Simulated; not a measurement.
Consider the homolysis of the C–S bond: `CSCS` → `[CH2]SC`• + `[SH]`•.

Isolated molecules relaxed with PBE0-D4/def2-TZVP; ΔE leaves out vibrations. CCSD(T)/CBS is the MP2 limit (def2-TZVPP, def2-QZVPP) plus CCSD(T) − MP2 in def2-TZVPP, frozen cores. This one scheme is used for every species. DFT in def2-TZVPP. No spin–orbit coupling; open shells (•) take unrestricted orbitals. One conformer a species, not always the lowest.

Question: What is ΔE at CCSD(T)/CBS? (An estimate is asked.)

Answer: the program gave: +302.0 kJ/mol.

Question: What do these levels give: revPBE-D4, PBE-QIDH, PBE, BLYP, r2SCAN0, RPA@PBE/def2-TZVPP? (Best estimate.)

Answer: Computed: revPBE-D4 291.4, PBE-QIDH 297.0, PBE 289.5, BLYP 256.3, r2SCAN0 270.1, RPA@PBE/def2-TZVPP 269.5 kJ/mol.

Largest T1 diagnostic among the species: 0.018.

In def2-TZVPP, CCSD(T) changes the Hartree–Fock value by +116.6 kJ/mol (the triples alone add +12.5 kJ/mol) and MP2 changes it by +143.0 kJ/mol; breaking electron pairs costs correlation energy, which Hartree–Fock lacks. From PBE to PBE0 (25 % exact exchange), in def2-TZVPP and without D4, ΔE moves by −4.1 kJ/mol: exact exchange takes away binding that semilocal exchange gives to molecules. The D4 term adds +15.0 kJ/mol with B3LYP and +7.9 kJ/mol with PBE0; it sums over pairs of atoms, weighted by their polarisabilities, and B3LYP, whose exchange is more repulsive, gets the larger term.

B3LYP here is the variant with VWN-RPA as its local correlation; programs differ in this.

Wall-clock times of runs on species here (2 to 10 atoms): revPBE-D4/def2-TZVPP single point (3 runs), 1 to 3.5 s each; PBE0-D4/def2-TZVPP single point (3 runs), 1 to 5.5 s each; MP2/def2-QZVPP single point (2 runs), 16 to 38 s each; CCSD(T)/def2-TZVPP single point (3 runs), 1.4 s to 2.7 min each. They ran on 2 threads of AMD EPYC 7R13 or Arm Neoverse V1 (where recorded). Some hosts were shared, so the times are rough. The program was a development build.
